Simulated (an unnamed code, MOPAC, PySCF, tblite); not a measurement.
Energy landscape of HO2, quartet: collinear O-H-O surface. Scanned: O-H distance and H-O distance.

GFN2-xTB, 300 K electronic temperature (tblite); UHF/aug-cc-pVDZ (PySCF); CAM-B3LYP = PySCF with unrestricted CAM-B3LYP/aug-cc-pVDZ; PBE0 = unrestricted PBE0/aug-cc-pVDZ (PySCF); UKS-PBE/aug-cc-pVDZ = unrestricted PBE/aug-cc-pVDZ run with the unnamed code; MP2 on UHF/aug-cc-pVDZ, 2 core orbitals frozen (PySCF); CCSD on UHF/aug-cc-pVDZ, 2 core orbitals frozen (PySCF); CCSD(T) on UHF/aug-cc-pVDZ, 2 core orbitals frozen (PySCF); PM3, unrestricted, heats of formation (MOPAC); AM1, unrestricted, heats of formation (MOPAC); UKS-B3LYP/6-31G* = unrestricted B3LYP/6-31G*, spherical d (PySCF); UKS-B3LYP/LANL2DZ = PySCF 2.14.0 with unrestricted B3LYP/LANL2DZ.

Energies in eV at chosen points (x: O-H distance (Å); y: H-O distance (Å)), relative to x = 0.97, y = 2.04:

```json
[
 {"method": "GFN2-xTB", "(2.04, 1.05)": "0.081", "(0.82, 0.82)": "3.026", "(0.82, 2.04)": "—", "(1.13, 1.46)": "-0.170", "(2.81, 1.34)": "1.471", "(0.89, 2.81)": "0.295", "(0.89, 1.46)": "-0.157"},
 {"method": "UHF", "(2.04, 1.05)": "0.191", "(0.82, 0.82)": "7.989", "(0.82, 2.04)": "0.729", "(1.13, 1.46)": "0.951", "(2.81, 1.34)": "1.861", "(0.89, 2.81)": "0.122", "(0.89, 1.46)": "0.831"},
 {"method": "CAM-B3LYP", "(2.04, 1.05)": "0.092", "(0.82, 0.82)": "6.028", "(0.82, 2.04)": "0.901", "(1.13, 1.46)": "0.473", "(2.81, 1.34)": "1.585", "(0.89, 2.81)": "0.271", "(0.89, 1.46)": "0.581"},
 {"method": "PBE0", "(2.04, 1.05)": "0.097", "(0.82, 0.82)": "5.947", "(0.82, 2.04)": "0.893", "(1.13, 1.46)": "0.461", "(2.81, 1.34)": "1.600", "(0.89, 2.81)": "0.258", "(0.89, 1.46)": "0.577"},
 {"method": "UKS-PBE/aug-cc-pVDZ", "(2.04, 1.05)": "0.035", "(0.82, 0.82)": "5.075", "(0.82, 2.04)": "0.997", "(1.13, 1.46)": "0.035", "(2.81, 1.34)": "1.427", "(0.89, 2.81)": "0.362", "(0.89, 1.46)": "0.311"},
 {"method": "MP2", "(2.04, 1.05)": "0.104", "(0.82, 0.82)": "7.008", "(0.82, 2.04)": "0.890", "(1.13, 1.46)": "0.701", "(2.81, 1.34)": "1.845", "(0.89, 2.81)": "0.238", "(0.89, 1.46)": "0.832"},
 {"method": "CCSD", "(2.04, 1.05)": "0.096", "(0.82, 0.82)": "6.619", "(0.82, 2.04)": "0.900", "(1.13, 1.46)": "0.709", "(2.81, 1.34)": "1.503", "(0.89, 2.81)": "0.242", "(0.89, 1.46)": "0.845"},
 {"method": "CCSD(T)", "(2.04, 1.05)": "0.088", "(0.82, 0.82)": "6.313", "(0.82, 2.04)": "0.913", "(1.13, 1.46)": "0.673", "(2.81, 1.34)": "1.468", "(0.89, 2.81)": "0.255", "(0.89, 1.46)": "0.839"},
 {"method": "PM3", "(2.04, 1.05)": "-3.337", "(0.82, 0.82)": "1.911", "(0.82, 2.04)": "0.354", "(1.13, 1.46)": "-2.731", "(2.81, 1.34)": "2.521", "(0.89, 2.81)": "0.421", "(0.89, 1.46)": "-0.203"},
 {"method": "AM1", "(2.04, 1.05)": "0.225", "(0.82, 0.82)": "4.591", "(0.82, 2.04)": "-3.344", "(1.13, 1.46)": "-2.765", "(2.81, 1.34)": "2.437", "(0.89, 2.81)": "0.478", "(0.89, 1.46)": "0.153"},
 {"method": "UKS-B3LYP/6-31G*", "(2.04, 1.05)": "0.074", "(0.82, 0.82)": "5.940", "(0.82, 2.04)": "0.938", "(1.13, 1.46)": "0.387", "(2.81, 1.34)": "1.484", "(0.89, 2.81)": "0.306", "(0.89, 1.46)": "0.603"},
 {"method": "UKS-B3LYP/LANL2DZ", "(2.04, 1.05)": "0.012", "(0.82, 0.82)": "6.581", "(0.82, 2.04)": "1.095", "(1.13, 1.46)": "0.242", "(2.81, 1.34)": "—", "(0.89, 2.81)": "0.364", "(0.89, 1.46)": "0.655"}
]
```

A dash means that the run gave no value there, or that the column was ended at a point which the program doubted or which failed a test of continuity chosen for this set; such a test can also cut sound points.
